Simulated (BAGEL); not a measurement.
# C2H2F2 (vinylidene fluoride): a chain of runs

Aim: a single-point energy (HF/6-31G*), then the energy (CASPT2(2,2)/6-31G*) of C2H2F2 (vinylidene fluoride). 

The results are computed with BAGEL 1.2.2.

### 1 The molecule

C2H2F2 has 6 atoms, charge 0, and is taken as a singlet. As SMILES, `C=C(F)F`. The start is not the relaxed shape. At this shape the atoms don't form one bonded unit as the SMILES string has it.

Bond lengths: C1–C2 1.315 Å, C2–F3 1.313 Å, C2–F4 1.313 Å, C1–H5 1.079 Å. Angles: C1–C2–F3 125.2°, C1–C2–F4 125.2°, F3–C2–F4 109.6°, C2–C1–H5 119.7°.

### 2 A single-point energy at HF/6-31G(d) (density fitting with svp-jkfit, spherical functions) (run 1)

Contents of calc.json:

```json
{ "bagel" : [

{
  "title" : "molecule",
  "basis" : "6-31gs.json",
  "df_basis" : "svp-jkfit",
  "geometry" : [
    { "atom" : "C", "xyz" : [  0.82367682, -0.34025086, -1.27095987 ] },
    { "atom" : "C", "xyz" : [  1.24111732, -1.97599779,  0.55168098 ] },
    { "atom" : "F", "xyz" : [  0.18305966, -1.91741628,  2.79573075 ] },
    { "atom" : "F", "xyz" : [  2.77973233, -3.91769138,  0.40598309 ] },
    { "atom" : "H", "xyz" : [  1.78762611, -0.54887662, -3.05486133 ] },
    { "atom" : "H", "xyz" : [ -1.52236337,  2.42792012, -0.72603278 ] }
  ]
},
{ "title" : "hf" },
{ "title" : "print", "file" : "orbitals.molden", "orbitals" : true }

]}
```

The basis set 6-31G* is read from a file made from the Basis Set Exchange's data (not shown).

The run is started by

```bash
$ BAGEL_NUM_THREADS=1 BAGEL calc.json > calc.out
```

The log of the run:

```text
* using 1 threads per process

  ===============================================================
  ===============================================================

  *** Geometry ***

  { "atom" : "C", "xyz" : [      0.823677,     -0.340251,     -1.270960 ] },
  { "atom" : "C", "xyz" : [      1.241117,     -1.975998,      0.551681 ] },
  { "atom" : "F", "xyz" : [      0.183060,     -1.917416,      2.795731 ] },
  { "atom" : "F", "xyz" : [      2.779732,     -3.917691,      0.405983 ] },
  { "atom" : "H", "xyz" : [      1.787626,     -0.548877,     -3.054861 ] },
  { "atom" : "H", "xyz" : [     -1.522363,      2.427920,     -0.726033 ] },

  Number of auxiliary basis functions:      340

  Since a DF basis is specified, we compute 2- and 3-index integrals:
    o Being stored without compression. Storage requirement is 0.010 GB

  Number of basis functions:       60
  Number of electrons      :       32

    * METHOD: MOLECULE                             0.10

  *** RHF ***

  === Nuclear Repulsion ===
   115.8785912612

      * DIIS with orbital gradients will be used.

  === RHF iteration (6-31gs.json) ===
      0       -275.40047876          0.02450426           0.02
      1       -275.52915359          0.01443120           0.02
      2       -275.57383502          0.00208251           0.01
      3       -275.57560250          0.00056085           0.02
      4       -275.57571253          0.00016081           0.02
      5       -275.57572475          0.00005325           0.02
      6       -275.57572596          0.00003071           0.02
      7       -275.57572630          0.00000600           0.02
      8       -275.57572632          0.00000278           0.02
      9       -275.57572632          0.00000096           0.02
     10       -275.57572632          0.00000035           0.02
     11       -275.57572632          0.00000014           0.02
     12       -275.57572632          0.00000006           0.02
     13       -275.57572632          0.00000002           0.02
     14       -275.57572632          0.00000001           0.02
    * SCF iteration converged.

    * Permanent dipole moment:
           (   -0.010925,    -0.216990,     0.388661) a.u.

    * METHOD: HF                                   0.30

    * METHOD: PRINT                                0.02

  ===============================================================
```

Run time: 0.8 s. Hardware: 1 thread of AMD EPYC 7R43 (Zen 3), shared host; peak memory 0.14 GiB.

### 3 The energy at CASPT2(2,2)/6-31G(d) (density fitting with svp-jkfit, spherical functions, 2 states averaged) (run 2)

Contents of input.json:

```json
{ "bagel" : [

{
  "title" : "molecule",
  "basis" : "6-31gs.json",
  "df_basis" : "svp-jkfit",
  "geometry" : [
    { "atom" : "C", "xyz" : [  0.82367682, -0.34025086, -1.27095987 ] },
    { "atom" : "C", "xyz" : [  1.24111732, -1.97599779,  0.55168098 ] },
    { "atom" : "F", "xyz" : [  0.18305966, -1.91741628,  2.79573075 ] },
    { "atom" : "F", "xyz" : [  2.77973233, -3.91769138,  0.40598309 ] },
    { "atom" : "H", "xyz" : [  1.78762611, -0.54887662, -3.05486133 ] },
    { "atom" : "H", "xyz" : [ -1.52236337,  2.42792012, -0.72603278 ] }
  ]
},
{
  "title" : "hf"
},
{
  "title" : "casscf",
  "nstate" : 2,
  "nact" : 2,
  "nclosed" : 15,
  "active" : [15, 17],
  "maxiter" : 200,
  "natocc" : true
},
{
  "title" : "print",
  "file" : "orbitals.molden",
  "orbitals" : true
},
{
  "title" : "smith",
  "method" : "caspt2",
  "ms" : true,
  "xms" : true,
  "sssr" : true,
  "shift" : 0.1,
  "ncore" : 4
}

]}
```

The basis set 6-31G* is read from a file made from the Basis Set Exchange's data (not shown).

The run is started by

```bash
$ BAGEL_NUM_THREADS=1 BAGEL input.json > input.out
```

The log of the run:

```text
* using 1 threads per process

  ===============================================================
  ===============================================================

  *** Geometry ***

  { "atom" : "C", "xyz" : [      0.823677,     -0.340251,     -1.270960 ] },
  { "atom" : "C", "xyz" : [      1.241117,     -1.975998,      0.551681 ] },
  { "atom" : "F", "xyz" : [      0.183060,     -1.917416,      2.795731 ] },
  { "atom" : "F", "xyz" : [      2.779732,     -3.917691,      0.405983 ] },
  { "atom" : "H", "xyz" : [      1.787626,     -0.548877,     -3.054861 ] },
  { "atom" : "H", "xyz" : [     -1.522363,      2.427920,     -0.726033 ] },

  Number of auxiliary basis functions:      340

  Since a DF basis is specified, we compute 2- and 3-index integrals:
    o Being stored without compression. Storage requirement is 0.010 GB

  Number of basis functions:       60
  Number of electrons      :       32

    * METHOD: MOLECULE                             0.10

  *** RHF ***

  === Nuclear Repulsion ===
   115.8785912612

      * DIIS with orbital gradients will be used.

[... 6 lines left out ...]
    * SCF iteration converged.
[... 1 line left out ...]
    * Permanent dipole moment:
[... 27 lines left out ...]
    * Second-order optimization converged. *
[... 12 lines left out ...]
     * ci vector, state   0, <S^2> = 0.0000
[... 5 lines left out ...]
     * ci vector, state   1, <S^2> = 0.0000
[... 24 lines left out ...]
  ++ Extended multi-state CASPT2 (XMS-CASPT2) rotation matrix ++

                         0                   1
     0       -0.9765368647        0.2153503006
     1       -0.2153503006       -0.9765368647

  ++ Reference energies in XMS basis ++

                         0                   1
     0     -275.5966269582        0.0764315012
     1        0.0764315012     -275.2668923577

    * Calculating and saving rdm4f

    * Zeroth order energy : state  0       -0.6845435543
    * Zeroth order energy : state  1       -0.3853640468

    * CASPT2 iteration is performed using redundant basis

      ---- iteration ----

        0    -0.57130123     0.00057865      0.04
        1    -0.57132173     0.00001398      0.03
        2    -0.57132175     0.00000048      0.04
[... 4 lines of this table left out ...]
        3    -0.60243389     0.00000006      0.04

      -------------------

    * CASPT2 energy : state  0     -276.1839066202
        w/o shift correction       -276.1679487051
        reference weight              0.8623818389

    * CASPT2 energy : state  1     -275.8887049109
        w/o shift correction       -275.8693262504
        reference weight              0.8376706491

    * MS-CASPT2 Heff
           -276.1839066202        0.0620078999
              0.0620078999     -275.8887049109

    * MS-CASPT2 rotation matrix
             -0.9802926719       -0.1975506960
              0.1975506960       -0.9802926719

    * XMS-CASPT2 rotation matrix
              0.9998345340       -0.0181907842
              0.0181907842        0.9998345340

    * MS-CASPT2 energy : state  0     -276.1964025860
    * MS-CASPT2 energy : state  1     -275.8762089450

    * METHOD: SMITH                                0.37

  ===============================================================
```

Run time: 2.8 s. Hardware: 1 thread of AMD EPYC 7R43 (Zen 3), shared host; peak memory 0.14 GiB.

### 4 Results

```
                                                                    quantity          value
                                              run 1, HF/6-31G*: total energy  -275.57573 Eh
                                             run 1, HF/6-31G*: dipole moment         1.13 D
                                               run 1, HF/6-31G*: HOMO energy      -10.77 eV
                                               run 1, HF/6-31G*: LUMO energy        1.40 eV
                                             run 1, HF/6-31G*: HOMO–LUMO gap       12.17 eV
                  run 2, CASPT2(2,2)/6-31G*: energy of the lowest of 2 roots  -276.19640 Eh
run 2, CASPT2(2,2)/6-31G*: lowest excitation energy within this active space        8.71 eV
```

In words: One bond (run 1, HF/6-31G*) is far stretched, which a spin-restricted single reference describes badly; a broken-symmetry solution may lie lower.
